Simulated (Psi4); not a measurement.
# One shape, several levels: CH3P (phosphethene)

We compute a comparison of 3 runs (HF/def2-SVP, SPW92/cc-pVTZ, FNO-QCISD(T)/6-31+G**) of CH3P (phosphethene). 

The calculation is run with Psi4 1.11.

2 further runs of the same task are left out: 2 set aside as unsound or not needed.

## Step 1: The molecule

CH3P: 5 atoms, total charge 0, spin state singlet. SMILES: `C=P`. The shape is that of a GFN2-xTB optimisation.

Bond lengths: C1–P2 1.663 Å, C1–H3 1.078 Å, C1–H4 1.077 Å, P2–H5 1.408 Å. Angles: C1–P2–H5 97.7°, P2–C1–H3 119.7°, P2–C1–H4 124.4°, H3–C1–H4 115.8°.

## Step 2: A single-point energy at HF/def2-SVP (run 1)

File job.inp:

```
memory 1600 MB

molecule {
  0 1
  C
  P 1 r2
  H 1 r3 2 a3
  H 1 r4 3 a4 2 d4
  H 2 r5 1 a5 4 d5

  r2 = 1.662982
  r3 = 1.07806
  a3 = 119.70911
  r4 = 1.076798
  a4 = 115.84791
  d4 = 179.95344
  r5 = 1.407643
  a5 = 97.73384
  d5 = 0.00844
  units angstrom
  symmetry c1
  no_reorient
  no_com
}

set {
  reference rhf
  puream true
  e_convergence 1e-09
  d_convergence 1e-08
  scf_type pk
}

E, wfn = energy('scf/def2-SVP', return_wfn=True)
oeprop(wfn, 'WIBERG_LOWDIN_INDICES', 'LOWDIN_CHARGES', 'QUADRUPOLE')
```

Run with:

```
psi4 -i job.inp -o job.out -n 1
```

job.out:

```text
[...]
  Running in c1 symmetry.
[...]
  Nuclear repulsion =   48.777185924861946
[...]
  Multiplicity = 1
[...]
  Nalpha       = 12
  Nbeta        = 12
[...]
    Number of basis functions: 47
[...]
   @RHF iter   1:  -380.12125696569757   -5.09029e-01   5.43679e-03 DIIS/ADIIS
[...]
   @RHF iter  11:  -380.17083493351572   -6.02540e-12   8.38447e-09 DIIS
[...]
  @RHF Final Energy:  -380.17083493351572
   => Energetics <=
    Nuclear Repulsion Energy =             48.7771859248619464
    One-Electron Energy =                -621.0431029300709724
    Two-Electron Energy =                 192.0950820716933549
    Total Energy =                       -380.1708349335157209
[...]
 Multipole Moments:
 ------------------------------------------------------------------------------------
     Multipole            Electronic (a.u.)      Nuclear  (a.u.)        Total (a.u.)
 ------------------------------------------------------------------------------------
 L = 1.  Multiply by 2.5417464519 to convert [e a0] to [Debye]
 Dipole X            :          0.0012181           -0.0016298           -0.0004117
 Dipole Y            :          0.9704629           -1.2064832           -0.2360203
 Dipole Z            :          2.6604857           -3.0137824           -0.3532967
 Magnitude           :                                                    0.4248816
 L = 2.  Multiply by 1.3450342976 to convert [e a0^2] to [Debye ang]
 Quadrupole XX       :        -16.1240211            0.0000056          -16.1240154
 Quadrupole XY       :         -0.0068511            0.0073525            0.0005015
[...]
```

Wall time 2.4 s (1 thread of Intel Xeon Platinum 8375C at 2.90GHz (Ice Lake), shared host); peak memory 0.19 GiB.

## Step 3: Energy and one-electron properties at SPW92/cc-pVTZ (density fitting) (run 2)

File ch3p.sdf:

```

     RDKit          3D

  5  4  0  0  0  0  0  0  0  0999 V2000
   -0.2155   -0.4928    0.0910 C   0  0  0  0  0  0  0  0  0  0  0  0
    0.7452    0.7767    0.5714 P   0  0  0  0  0  0  0  0  0  0  0  0
   -0.3195   -1.3555    0.7292 H   0  0  0  0  0  0  0  0  0  0  0  0
   -0.7609   -0.5268   -0.8368 H   0  0  0  0  0  0  0  0  0  0  0  0
    0.5505    1.5984   -0.5548 H   0  0  0  0  0  0  0  0  0  0  0  0
  2  1  2  0
  3  1  1  0
  4  1  1  0
  5  2  1  0
M  END
$$$$
```

File run.py:

```python
import psi4
from rdkit import Chem

psi4.set_memory(1600000000)
psi4.set_num_threads(1)
psi4.core.set_output_file('ch3p.out', False)

rd = Chem.SDMolSupplier('ch3p.sdf', removeHs=False, sanitize=False)[0]
xyz = rd.GetConformer().GetPositions()
atoms = '\n'.join(f'{a.GetSymbol()} {x:.4f} {y:.4f} {z:.4f}' for a, (x, y, z) in zip(rd.GetAtoms(), xyz))
m = psi4.geometry('0 1\n' + atoms + '')

psi4.set_options({
    'basis': 'cc-pVTZ',
    'scf_type': 'df',
    'scf_initial_accelerator': 'none',
})

E, wfn = psi4.energy("spw92", return_wfn=True)
psi4.oeprop(wfn, "DIPOLE", "WIBERG_LOWDIN_INDICES", "MBIS_CHARGES", "LOWDIN_CHARGES")
print('E =', round(E, 9))
```

Run with:

```
python run.py
```

ch3p.out:

```text
[...]
  Running in c1 symmetry.
[...]
  Nuclear repulsion =   48.777920518966475
[...]
  Multiplicity = 1
[...]
  Nalpha       = 12
  Nbeta        = 12
[...]
    Number of basis functions: 106
[...]
   @DF-RKS iter   1:  -379.12928531057446    1.24997e-01   8.98156e-03 DIIS
[...]
   @DF-RKS iter   9:  -379.59562883640700   -8.18355e-08   5.37844e-07 DIIS
[...]
  @DF-RKS Final Energy:  -379.59562883640700
   => Energetics <=
    Nuclear Repulsion Energy =             48.7779205189664751
    One-Electron Energy =                -621.5126544179843222
    Two-Electron Energy =                 221.1604815055462723
    DFT Exchange-Correlation Energy =     -28.0213764429353986
    Empirical Dispersion Energy =           0.0000000000000000
    VV10 Nonlocal Energy =                  0.0000000000000000
    Total Energy =                       -379.5956288364070019
[...]
 Multipole Moments:
 ------------------------------------------------------------------------------------
     Multipole            Electronic (a.u.)      Nuclear  (a.u.)        Total (a.u.)
 ------------------------------------------------------------------------------------
 L = 1.  Multiply by 2.5417464519 to convert [e a0] to [Debye]
 Dipole X            :          1.7773982           -2.0036273           -0.2262291
 Dipole Y            :          1.5799414           -1.7154330           -0.1354916
 Dipole Z            :          1.6228430           -1.8922859           -0.2694428
 Magnitude           :                                                    0.3770106
[...]
```

The script printed:

```text
E = -379.595628836
```

Wall time 8.1 s (1 thread of Intel Xeon Platinum 8375C at 2.90GHz (Ice Lake), shared host); peak memory 0.43 GiB.

Atomic charges (e):

| atom | Löwdin | MBIS |
| --- | --- | --- |
| C1 | -0.103 | -0.561 |
| P2 | +0.332 | +0.100 |
| H3 | -0.054 | +0.224 |
| H4 | -0.058 | +0.221 |
| H5 | -0.117 | +0.016 |

## Step 4: A single-point energy at FNO-QCISD(T)/6-31+G(d,p) (density fitting, Cartesian functions) (run 3)

File job.json:

```json
{
  "schema_name": "qcschema_input",
  "schema_version": 1,
  "molecule": {
    "schema_name": "qcschema_molecule",
    "schema_version": 2,
    "symbols": ["C", "P", "H", "H", "H"],
    "geometry": [-0.40721708, -0.93129483, 0.17204067, 1.4082995, 1.46778808, 1.0798462, -0.60367301, -2.56148597, 1.3779505, -1.43779812, -0.99546993, -1.58136062, 1.04038872, 3.02046265, -1.04847675],
    "molecular_charge": 0,
    "molecular_multiplicity": 1,
    "fix_com": true,
    "fix_orientation": true
  },
  "driver": "energy",
  "model": {
    "method": "fno-qcisd(t)",
    "basis": "6-31+G**"
  },
  "keywords": {
    "scf_type": "df",
    "freeze_core": true
  }
}
```

Run with:

```
psi4 --qcschema job.json -n 1 --memory 1600MB
```

stdout:

```text
[...]
  Running in c1 symmetry.
[...]
  Nuclear repulsion =   48.777190299222973
[...]
  Multiplicity = 1
[...]
  Nalpha       = 12
  Nbeta        = 12
[...]
    Number of basis functions: 57
[...]
   @DF-RHF iter   1:  -380.23907365400356   -5.57607e-01   5.00616e-03 ADIIS/DIIS
[...]
   @DF-RHF iter  11:  -380.29549555051591   -8.46967e-12   7.07111e-09 DIIS
[...]
  @DF-RHF Final Energy:  -380.29549555051591
   => Energetics <=
    Nuclear Repulsion Energy =             48.7771902992229727
    One-Electron Energy =                -621.1281997217355411
    Two-Electron Energy =                 192.0555138719966237
    Total Energy =                       -380.2954955505159660
[...]
 Multipole Moments:
 ------------------------------------------------------------------------------------
     Multipole            Electronic (a.u.)      Nuclear  (a.u.)        Total (a.u.)
 ------------------------------------------------------------------------------------
 L = 1.  Multiply by 2.5417464519 to convert [e a0] to [Debye]
 Dipole X            :        -17.9527924           17.6801076           -0.2726848
 Dipole Y            :        -16.0617222           15.8925590           -0.1691632
 Dipole Z            :        -16.2972724           15.9780501           -0.3192222
 Magnitude           :                                                    0.4526323
[...]
      * MP2 total energy:                   -380.550570694767
[...]
      * MP2 total energy:                   -380.550570694767
[...]
      * MP3 total energy:                   -380.574737390055
[...]
      * QCISD total energy:                 -380.581419596336
[...]
```

The result, in JSON:

```text
{
 "driver": "energy",
 "model": {
  "method": "fno-qcisd(t)",
  "basis": "6-31+G**"
 },
 "success": true,
 "return_result": -380.59211554222924,
 "properties": {
  "calcinfo_nbasis": 57,
  "calcinfo_nmo": 57,
  "calcinfo_nalpha": 12,
  "calcinfo_nbeta": 12,
  "calcinfo_natom": 5,
  "nuclear_repulsion_energy": 48.77719029922297,
  "return_energy": -380.59211554222924,
  "scf_one_electron_energy": -621.1281997217355,
  "scf_two_electron_energy": 192.05551387199662,
  "scf_dipole_moment": [-0.2726848327479203, -0.1691632475788971, -0.3192222113239094],
  "scf_total_energy": -380.2954955505159,
  "scf_iterations": 11,
  "mp2_same_spin_correlation_energy": -0.05499602775349776,
  "mp2_opposite_spin_correlation_energy": -0.2000791164977664,
  "mp2_singles_energy": 0.0,
  "mp2_doubles_energy": -0.25507514425126415,
  "mp2_correlation_energy": -0.25507514425126415,
  "mp2_total_energy": -380.55057069476715
 }
}
```

It took 4.8 s on 1 thread of Intel Xeon Platinum 8375C at 2.90GHz (Ice Lake), shared host; peak memory 0.28 GiB.

## Step 5: The series

| run | level | task | integrals | energy (Eh) | dipole moment (D) | HOMO energy (eV) | LUMO energy (eV) | wall time |
| --- | --- | --- | --- | --- | --- | --- | --- | --- |
| 1 | HF/def2-SVP | energy | pk | -380.170835 | 1.08 | -9.83 | 2.07 | 2.4 s |
| 2 | SPW92/cc-pVTZ (density fitting) | properties | df | -379.595629 | 0.96 | -6.78 | -2.85 | 8.1 s |
| 3 | FNO-QCISD(T)/6-31+G** (density fitting, Cartesian functions) | energy | df | -380.592116 | – | -9.85 | 1.32 | 4.8 s |

## Step 6: Outcome

| quantity | value |
| --- | --- |
| run 3: total energy | -380.59212 Eh |
| run 3: HOMO energy (Hartree–Fock orbitals) | -9.85 eV |
| run 3: LUMO energy (Hartree–Fock orbitals) | 1.32 eV |
| run 3: HOMO–LUMO gap (Hartree–Fock orbitals) | 11.17 eV |
| run 3: correlation energy (6 core orbitals frozen) | -296.6 mEh |
| run 3: T1 diagnostic | 0.015 |

All runs together took 15 s, the longest 8.1 s.
